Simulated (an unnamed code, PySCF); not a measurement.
Complex: H2O (SMILES O) (first 3 atoms) with CH4O (SMILES CO); geometry from B3LYP-D3(BJ)/def2-TZVP, rigid monomers moved along the line of their centres of mass till H3···O5 is 2.18 Å.
(charge 0, multiplicity 1):
```xyz
9

O     -0.114     0.048    -0.310
H      0.660    -0.162    -0.840
H      0.098    -0.257     0.589
C      0.252     0.765     3.331
O      0.385    -0.524     2.728
H     -0.735     1.196     3.148
H      1.001     1.404     2.867
H      0.440     0.721     4.408
H     -0.281    -1.114     3.097
```

Interaction energies are E(AB) − E(A) − E(B) at the monomers' geometry in the complex; basis-set methods are counterpoise corrected.

Frozen-core correlation. CBS: X⁻³ extrapolation of the correlation energy, Hartree–Fock from the larger set.

Run with the unnamed code (Gaussian basis) for Hartree–Fock, density functionals and correlated methods; PySCF for the dispersion terms. Values without a source in brackets are computed.

PBE/def2-TZVPPD gives -4.73 kcal/mol for the interaction energy.

How do the other levels lie against it? Give each less PBE: PBE-D3(BJ)/def2-TZVPPD, r2SCAN/def2-TZVPPD, B3LYP/def2-TZVPPD, wB97M-V/def2-TZVPPD, MP2/CBS(aug-cc-pVDZ, aug-cc-pVTZ), MP2/CBS(aug-cc-pVDZ, aug-cc-pVTZ) + ΔCCSD(T)/aug-cc-pVDZ.

PBE-D3(BJ)/def2-TZVPPD -0.57; r2SCAN/def2-TZVPPD -0.24; B3LYP/def2-TZVPPD 0.38; wB97M-V/def2-TZVPPD -0.30; MP2/CBS(aug-cc-pVDZ, aug-cc-pVTZ) -0.31; MP2/CBS(aug-cc-pVDZ, aug-cc-pVTZ) + ΔCCSD(T)/aug-cc-pVDZ -0.27 kcal/mol. 1 of 6 lie above PBE; the widest gap is to PBE-D3(BJ)/def2-TZVPPD.

The unnamed code is a quantum-chemistry and plane-wave program.
